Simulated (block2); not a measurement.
# A workflow on AlH (SMILES [AlH]), part 4 of 4

block2 0.5.4. Earlier steps stand in the parts before.

## (5) The distorted shape: the energy at DMRG/cc-pVDZ (start occupation bias 0.1) (run 22)

Contents of dmrg.py:

```python
import numpy as np
from pyscf import gto, scf
from pyblock2._pyscf.ao2mo import integrals as itg
from pyblock2.driver.core import DMRGDriver, SymmetryTypes

geom = [
    ("Al", (0.000000, 0.000000, -0.806730)),
    ("H", (0.000000, 0.000000, 1.613470)),
]
mol = gto.M(
    atom=geom,
    basis="cc-pvdz",
    charge=0,
    spin=0,
    verbose=3,
    max_memory=2000,
)
print("nao: %d" % (mol.nao))
mf = scf.RHF(mol)
mf.conv_tol = 1e-10
mf.max_cycle = 200
mf.kernel()
if not mf.converged:
    mf = mf.newton().run(mf.mo_coeff, mf.mo_occ)
print("reference energy: %.10f" % (mf.e_tot))
ncas, n_elec, spin, ecore, h1e, g2e, orb_sym = itg.get_rhf_integrals(mf, ncore=5, ncas=18, pg_symm=False, g2e_symm=1)
dmrg = DMRGDriver(scratch="./tmp", symm_type=SymmetryTypes.SU2, stack_mem=1500 << 20, n_threads=1)
# orbital ordering
idx = dmrg.orbital_reordering(h1e, g2e, method="fiedler")
print("orbital order:", idx.tolist())
h1e = h1e[np.ix_(idx, idx)]
g2e = g2e[np.ix_(idx, idx, idx, idx)]
orb_sym = np.array(orb_sym)[idx]
dmrg.initialize_system(n_sites=ncas, n_elec=n_elec, spin=spin, orb_sym=orb_sym)
mpo = dmrg.get_qc_mpo(h1e=h1e, g2e=g2e, ecore=ecore, iprint=0)
occs = np.array([1.9] * 2 + [0.1] * 16)[idx]
psi = dmrg.get_random_mps(tag="GS", bond_dim=400, nroots=1, occs=occs)
bond_dims = [400] * 3 + [800] * 4
noises = [0.0001] * 3 + [1e-05] * 4 + [0]
thrds = [1e-07] * 7
e = dmrg.dmrg(mpo, psi, n_sweeps=13, tol=1e-07, bond_dims=bond_dims, noises=noises, thrds=thrds, iprint=1)
ms, dws, es = dmrg.get_dmrg_results()
print("DW: %.3e" % (dws[-1]))
print("final energy: %.10f" % (e))
dm1 = dmrg.get_1pdm(psi)
print("NOONs:", np.round(np.linalg.eigvalsh(dm1)[::-1], 5).tolist())
c_act = mf.mo_coeff[:, 5:23][:, idx]
dm_ao = c_act @ dm1 @ c_act.T + 2 * mf.mo_coeff[:, :5] @ mf.mo_coeff[:, :5].T
print("dipole / D:", np.round(scf.hf.dip_moment(mol, dm_ao, verbose=0), 4).tolist())
print(f"max block entropy: {max(dmrg.get_bipartite_entanglement(psi)):.4f}")
csf, coef = dmrg.get_csf_coefficients(psi, cutoff=0.08, iprint=1)
print(f"c0^2: {np.max(np.abs(coef)) ** 2:.4f}")
```

On the command line:

```console
$ python dmrg.py
```

Output:

```text
nao: 23
converged SCF energy = -242.405323784046
reference energy: -242.4053237840
orbital order: [15, 16, 14, 17, 1, 4, 13, 0, 8, 12, 11, 5, 3, 2, 7, 6, 9, 10]

Sweep =    0 | Direction =  forward | Bond dimension =  400 | Noise =  1.00e-04 | Dav threshold =  1.00e-07
Time elapsed =      4.607 | E =    -242.4724572317 | DW = 6.63210e-20

Sweep =    1 | Direction = backward | Bond dimension =  400 | Noise =  1.00e-04 | Dav threshold =  1.00e-07
Time elapsed =     15.212 | E =    -242.4853916493 | DE = -1.29e-02 | DW = 5.89972e-20

Sweep =    2 | Direction =  forward | Bond dimension =  400 | Noise =  1.00e-04 | Dav threshold =  1.00e-07
Time elapsed =     31.625 | E =    -242.4855792416 | DE = -1.88e-04 | DW = 6.47176e-20

Sweep =    3 | Direction = backward | Bond dimension =  800 | Noise =  1.00e-05 | Dav threshold =  1.00e-07
Time elapsed =     48.091 | E =    -242.4855792416 | DE = -8.44e-15 | DW = 7.58556e-20

Sweep =    4 | Direction =  forward | Bond dimension =  800 | Noise =  1.00e-05 | Dav threshold =  1.00e-07
Time elapsed =     64.538 | E =    -242.4855792416 | DE = -2.62e-14 | DW = 8.79693e-20

Sweep =    5 | Direction = backward | Bond dimension =  800 | Noise =  1.00e-05 | Dav threshold =  1.00e-07
Time elapsed =     80.479 | E =    -242.4855792416 | DE = 8.88e-16 | DW = 8.31877e-20

Sweep =    6 | Direction =  forward | Bond dimension =  800 | Noise =  1.00e-05 | Dav threshold =  1.00e-07
```

It took 90 s on 1 thread of Arm Neoverse V1, shared host.

Time ran out before the run finished.

## (6) All runs side by side

| run | level | bond dimension | bond dims | partner | energy (Eh) | dipole moment (D) | wall time |
| --- | --- | --- | --- | --- | --- | --- | --- |
| 1 | DMRG/cc-pVDZ (start occupation bias 0.2) | 5 | (4, 5) | base | not converged | – | 7.2 s |
| 2 | DMRG/cc-pVDZ (start occupation bias 0.2) | 10 | (5, 10) | base | -242.523524 | 0.18 | 5.7 s |
| 3 | DMRG/cc-pVDZ (start occupation bias 0.2) | 20 | (10, 20) | base | -242.526571 | 0.14 | 9.6 s |
| 4 | DMRG/cc-pVDZ (start occupation bias 0.2) | 35 | (17, 35) | base | -242.528502 | 0.13 | 12 s |
| 5 | DMRG/cc-pVDZ (start occupation bias 0.2) | 50 | (25, 50) | base | -242.528518 | 0.13 | 13 s |
| 6 | DMRG/cc-pVDZ (start occupation bias 0.2) | 75 | (37, 75) | base | -242.528519 | 0.13 | 19 s |
| 7 | DMRG/cc-pVDZ (start occupation bias 0.2) | 100 | (50, 100) | base | -242.528519 | 0.13 | 26 s |
| 8 | DMRG/cc-pVDZ (start occupation bias 0.2) | 150 | (75, 150) | base | -242.528519 | 0.13 | 43 s |
| 9 | DMRG/cc-pVDZ (start occupation bias 0.2) | 200 | (100, 200) | base | -242.528519 | 0.13 | 59 s |
| 11 | DMRG/cc-pVDZ (start occupation bias 0.1) | 10 | (5, 10) | Al1–H2 2.42 Å | -242.483463 | 2.41 | 4.8 s |
| 12 | DMRG/cc-pVDZ (start occupation bias 0.1) | 20 | (10, 20) | Al1–H2 2.42 Å | -242.485037 | 2.41 | 9.9 s |
| 13 | DMRG/cc-pVDZ (start occupation bias 0.1) | 35 | (17, 35) | Al1–H2 2.42 Å | -242.485573 | 2.42 | 12 s |
| 14 | DMRG/cc-pVDZ (start occupation bias 0.1) | 50 | (25, 50) | Al1–H2 2.42 Å | -242.485579 | 2.42 | 15 s |
| 15 | DMRG/cc-pVDZ (start occupation bias 0.1) | 75 | (37, 75) | Al1–H2 2.42 Å | -242.485579 | 2.42 | 18 s |
| 16 | DMRG/cc-pVDZ (start occupation bias 0.1) | 100 | (50, 100) | Al1–H2 2.42 Å | -242.485579 | 2.42 | 25 s |
| 17 | DMRG/cc-pVDZ (start occupation bias 0.1) | 150 | (75, 150) | Al1–H2 2.42 Å | -242.485579 | 2.42 | 40 s |
| 18 | DMRG/cc-pVDZ (start occupation bias 0.1) | 200 | (100, 200) | Al1–H2 2.42 Å | -242.485579 | 2.42 | 56 s |
| 19 | DMRG/cc-pVDZ (start occupation bias 0.1) | 300 | (150, 300) | Al1–H2 2.42 Å | -242.485579 | 2.42 | 90 s |
| 20 | DMRG/cc-pVDZ (start occupation bias 0.1) | 400 | (200, 400) | Al1–H2 2.42 Å | timeout | – | 90 s |
| 21 | DMRG/cc-pVDZ (start occupation bias 0.1) | 600 | (300, 600) | Al1–H2 2.42 Å | timeout | – | 90 s |
| 22 | DMRG/cc-pVDZ (start occupation bias 0.1) | 800 | (400, 800) | Al1–H2 2.42 Å | timeout | – | 90 s |

Convergence of the total energy of singlet AlH with the bond dimension, against the last point:

| bond dimension | from the last (mEh) | wall time |
| --- | --- | --- |
| 10 | +4.995 | 5.7 s |
| 20 | +1.947 | 9.6 s |
| 35 | +0.016 | 12 s |
| 50 | +0.000 | 13 s |
| 75 | +0.000 | 19 s |
| 100 | -0.000 | 26 s |
| 150 | -0.000 | 43 s |
| 200 | +0.000 | 59 s |

Convergence of the dipole moment (of the density that the program reports) of singlet AlH with the bond dimension, against the last point:

| bond dimension | from the last (D) | wall time |
| --- | --- | --- |
| 10 | +0.0465 | 5.7 s |
| 20 | +0.0117 | 9.6 s |
| 35 | -0.0003 | 12 s |
| 50 | -0.0000 | 13 s |
| 75 | -0.0000 | 19 s |
| 100 | -0.0000 | 26 s |
| 150 | -0.0000 | 43 s |
| 200 | +0.0000 | 59 s |

## (7) What came out

What follows sums up all 4 parts.

```
                                                                        quantity          value
                                           distorted shape, run 19: total energy  -242.48558 Eh
distorted shape, run 19: dipole moment (of the density that the program reports)         2.42 D
```

**Reading.** For the total energy of singlet AlH to stay within 2 mEh of the last point, 20 is the first point of the series from which all later ones do (9.6 s against 59 s). For the total energy of singlet AlH to stay within 0.5 mEh of the last point, 35 is the first point of the series from which all later ones do (12 s against 59 s). For the dipole moment (of the density that the program reports) of singlet AlH to stay within 0.005 D of the last point, 35 is the first point of the series from which all later ones do (12 s against 59 s). All runs together took 12 min, the longest 90 s. 4 of the 21 runs did not end normally.
